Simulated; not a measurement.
AsF⁻, sextet: the ladder up to UCCSDT(Q)

Geometry: that of the AsF⁻, quartet, kept fixed.

```
atom   x (Å)   y (Å)   z (Å)
   F  0.0000  0.0000  0.0000
  As  0.0000  0.0000  2.2274
```

Basis aug-cc-pVDZ. Only valence electrons are correlated (noble-gas cores and the filled d shells of p-block atoms frozen), which leaves 13 electrons in 44 orbitals. Prefix R: restricted or restricted open-shell reference; prefix U: unrestricted. Active spaces: frontier = (13e, 11o) about the gap. No spin–orbit coupling is included, and no scalar relativity. This anion state lies near or above the neutral species, so the extra electron is weakly bound or unbound and the energies hang on the diffuse functions.

Full CI isn't at hand for all of this; UCCSDT(Q) serves as the reference, and is uncertain by about the last step of the cluster series. The frozen core follows each run's orbitals, which can shift R against U totals by a few meV for light atoms and by up to 0.1 eV past Ca.

HF rows are the lowest solutions found. Coupled cluster chose its determinant by trial CCSD, here up to 0.12 eV above the lowest Hartree–Fock solution of its kind, and MP2 stands on that determinant too.

The UHF ⟨S²⟩ is 8.755. The ⟨S²⟩ of the determinant under UCCSD is 8.755. The T1 diagnostic (RCCSD) is 0.0572. The largest doubles amplitude (RCCSD) is 0.046 and the T1 diagnostic (UCCSD) is 0.0536.

| level | E − E(UCCSDT(Q)) (meV) | wall time |
| --- | --- | --- |
| UHF† | 7172 | 8.5 s |
| UMP2 | 996 | – |
| UCCSD | 207 | – |
| UCCSD(T) | 42 | 36 s |
| UCCSDT | 10 | – |

A dagger marks rows that describe another state than the reference (another or a broken symmetry, a higher spin or other natural occupations), so the difference isn't the method's error.

Run but not shown, since their state, orbitals or frozen core can't be matched to the reference's or they repeat it: RHF, RMP2, CISD, RCCSD, RCCSD(T), BCCD(T), RCCSDT, RCCSDT(Q), CASSCF (frontier space), NEVPT2 (frontier space), MRCISD (frontier space), MRCISD+Q (frontier space).

Times hold each run's SCF and search for its determinant on a shared host, so for small cases they say little of a method's own cost; they ran on 1 thread of Arm Neoverse V2.
